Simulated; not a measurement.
## fcc Ir

Level of theory: PBE (plane waves, PAW).

Numerical settings: plane-wave cutoff 500 eV, 3×3×3 k mesh, Fermi–Dirac smearing 0.1 eV, cell of 256 sites, scalar-relativistic PAW data made under PBE.

Cell: relaxed at this level.

| Item | Result |
|---|---|
| vacancy formation energy | 1.59 eV |
| vacancy formation energy before relaxation | 1.73 eV |

Note: energies are extrapolated to zero smearing, and mesh and cell size move such values by some hundredths of an eV or more.

Spin–orbit coupling is not included.

Static lattice: no zero-point or thermal effects.
